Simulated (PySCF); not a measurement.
# SiNH4F (SMILES N[SiH2]F) at 5 levels

Wanted: a comparison of 5 runs (HF/def2-SVP, B3LYP/6-31G*, PBE0/def2-SVP, BLYP/def2-TZVP, CCSD(T)/cc-pVDZ) of SiNH4F. 

Program for the calculation: PySCF 2.14.0.

### Step 1. The structure to begin with

SiNH4F has 7 atoms, charge 0, and is taken as a singlet. SMILES: `N[SiH2]F`. Geometry: relaxed at PBE0-D4/def2-TZVP. This is one conformer, not always the lowest.

Bond lengths: N1–Si2 1.696 Å, Si2–F3 1.605 Å, N1–H4 1.006 Å, N1–H5 1.006 Å, Si2–H6 1.479 Å, Si2–H7 1.479 Å. Angles: N1–Si2–F3 114.6°, N1–Si2–H6 108.3°, N1–Si2–H7 108.3°, F3–Si2–H6 105.8°, F3–Si2–H7 105.8°, Si2–N1–H4 122.0°, Si2–N1–H5 122.0°, H6–Si2–H7 114.0°, H4–N1–H5 111.8°.

### Step 2. Energy and forces at HF/def2-SVP (run 1)

calc.py

```python
import pyscf.grad
from pyscf import gto

mol = gto.M(
    atom='''
N     -0.761500     0.339000    -0.625200
Si     0.531100    -0.115700     0.373400
F      0.515100    -1.653900     0.829800
H     -0.786600     0.105100    -1.603600
H     -1.682200     0.513500    -0.258400
H      0.455900     0.676200     1.620700
H      1.789400     0.068000    -0.382300
''',
    spin=0,
    charge=0,
    basis='def2-svp',
    max_memory=1860,
    verbose=4,
)

mf = mol.RHF()
mf.conv_tol = 1e-10
mf.kernel()
if not mf.converged:
    mf = mf.newton().run(mf.mo_coeff, mf.mo_occ)

e_final = mf.e_tot
print('E = %.10f Eh' % e_final)
grad = mf.Gradients().kernel()
mf.analyze()
```

On the command line:

```
$ OMP_NUM_THREADS=1 python calc.py
```

Standard output:

```text
PySCF version 2.14.0

[... 85 lines left out ...]
MO #1   energy= -68.8022130708062  occ= 2
[... 12 lines left out ...]
MO #14  energy= -0.647081820618282 occ= 2
[... 12 lines left out ...]
MO #27  energy= 0.612076767489693  occ= 0
[... 12 lines left out ...]
MO #40  energy= 1.29356346897081   occ= 0
[... 12 lines left out ...]
MO #53  energy= 2.34908835757071   occ= 0
[... 12 lines left out ...]
MO #66  energy= 3.97008786194663   occ= 0
[... 76 lines left out ...]
Dipole moment(X, Y, Z, Debye): -1.23114,  1.23464, -1.19484
```

It took 4.5 s on 1 thread of Intel Xeon at 2.70GHz, shared host; peak memory 0.14 GiB.

### Step 3. Energy and gradient at B3LYP/6-31G(d) (spherical functions) (run 2)

input.py

```python
import pyscf.grad
from pyscf import gto, dft

molecule = gto.M(
    atom='''
N       -0.761500       0.339000      -0.625200
Si       0.531100      -0.115700       0.373400
F        0.515100      -1.653900       0.829800
H       -0.786600       0.105100      -1.603600
H       -1.682200       0.513500      -0.258400
H        0.455900       0.676200       1.620700
H        1.789400       0.068000      -0.382300
''',
    charge=0,
    spin=0,
    basis='6-31g*',
    verbose=4,
    max_memory=1860,
)

calc0 = dft.RKS(molecule, xc='b3lyp')
calc0.grids.level = 5
calc0.conv_tol = 1e-10
calc0.kernel()
if not calc0.converged:
    calc0 = calc0.newton().run(calc0.mo_coeff, calc0.mo_occ)

e_tot = calc0.e_tot
print(f'total energy: {e_tot:.8f} hartree')
grad = calc0.Gradients().kernel()
calc0.analyze()
```

On the command line:

```
$ OMP_NUM_THREADS=1 python input.py
```

Standard output:

```text
PySCF version 2.14.0

[... 94 lines left out ...]
Two-electron Coulomb Energy =          328.496604237048075
[... 12 lines left out ...]
MO #10  energy= -0.550161460810246 occ= 2
[... 10 lines left out ...]
MO #21  energy= 0.122940531291495  occ= 0
[... 10 lines left out ...]
MO #32  energy= 0.758072893838993  occ= 0
[... 10 lines left out ...]
MO #43  energy= 1.34008180220892   occ= 0
[... 10 lines left out ...]
MO #54  energy= 2.84989458921124   occ= 0
[... 64 lines left out ...]
Dipole moment(X, Y, Z, Debye): -1.33226,  0.97696, -1.18391
```

It took 16 s on 1 thread of Intel Xeon at 2.70GHz, shared host; peak memory 0.56 GiB.

Runs 3 to 4 aren't shown in full; the table further down has their settings and results.

### Step 4. A single-point energy at CCSD(T)/cc-pVDZ (run 5)

input.py

```python
from pyscf import gto, scf, cc

molecule = gto.Mole()
molecule.atom = '''
N     -1.439026     0.640617    -1.181457
Si     1.003634    -0.218641     0.705624
F      0.973398    -3.125418     1.568095
H     -1.486459     0.198610    -3.030365
H     -3.178897     0.970374    -0.488305
H      0.861526     1.277833     3.062679
H      3.381476     0.128501    -0.722442
'''
molecule.verbose = 4
molecule.basis = 'cc-pvdz'
molecule.max_memory = 1860
molecule.unit = 'bohr'
molecule.build()

mf = scf.RHF(molecule)
mf.conv_tol = 1e-10
mf.kernel()
if not mf.converged:
    mf = mf.newton().run(mf.mo_coeff, mf.mo_occ)

mycc = cc.CCSD(mf, frozen=7)
mycc.kernel()
e_t = mycc.ccsd_t()
etot = mycc.e_tot + e_t
print('E = %.10f Eh' % etot)
dip = mf.dip_moment()
pop, q = mf.mulliken_pop()
```

On the command line:

```
$ OMP_NUM_THREADS=1 python input.py
```

Standard output:

```text
PySCF version 2.14.0

[... 61 lines left out ...]
converged SCF energy = -445.236260584293
[... 12 lines left out ...]
Init t2, MP2 energy = -445.696405113493  E_corr(MP2) -0.460144529200195
[... 10 lines left out ...]
CCSD converged
[... 3 lines left out ...]
Dipole moment(X, Y, Z, Debye): -1.22359,  1.31551, -1.21435
[... 74 lines left out ...]
charge of    6H =     -0.15911
```

Wall time 7.2 s (1 thread of Intel Xeon at 2.70GHz, shared host); peak memory 0.21 GiB.

### Step 5. All runs side by side

| run | level | integration grid | task | energy (Eh) | dipole moment (D) of the reference | HOMO energy (eV) | LUMO energy (eV) | wall time |
| --- | --- | --- | --- | --- | --- | --- | --- | --- |
| 1 | HF/def2-SVP | – | gradient | -445.023987 | 2.11 | -11.77 | 4.44 | 4.5 s |
| 2 | B3LYP/6-31G* (spherical functions) | 5 | gradient | -446.568776 | 2.03 | -7.50 | 1.21 | 16 s |
| 3 | PBE0/def2-SVP | 5 | gradient | -446.076289 | 2.09 | -7.92 | 1.36 | 18 s |
| 4 | BLYP/def2-TZVP | 5 | gradient | -446.634315 | 1.97 | -6.52 | -0.24 | 44 s |
| 5 | CCSD(T)/cc-pVDZ | – | energy | -445.734166 | 2.17 | -11.68 | 4.50 | 7.2 s |

### Step 6. Results

| quantity | value |
| --- | --- |
| run 5: total energy | -445.73417 Eh |
| run 5: dipole moment (Hartree–Fock density) | 2.17 D |
| run 5: HOMO energy (Hartree–Fock orbitals) | -11.68 eV |
| run 5: LUMO energy (Hartree–Fock orbitals) | 4.50 eV |
| run 5: HOMO–LUMO gap (Hartree–Fock orbitals) | 16.18 eV |
| run 5: correlation energy (7 core orbitals frozen) | -497.9 mEh |
| run 5: (T) correction | -9.28 mEh |
| run 5: T1 diagnostic | 0.011 |

Over runs 1, 2, 3, 4 the dipole moment (its size) runs from 1.97 D (BLYP/def2-TZVP) to 2.11 D (HF/def2-SVP). The two ends differ in method and basis. Over runs 1, 2, 3, 4 the HOMO–LUMO gap runs from 6.28 eV (BLYP/def2-TZVP) to 16.21 eV (HF/def2-SVP). Totals of different functionals can't be ranked against each other. All runs together took 89 s, the longest 44 s.
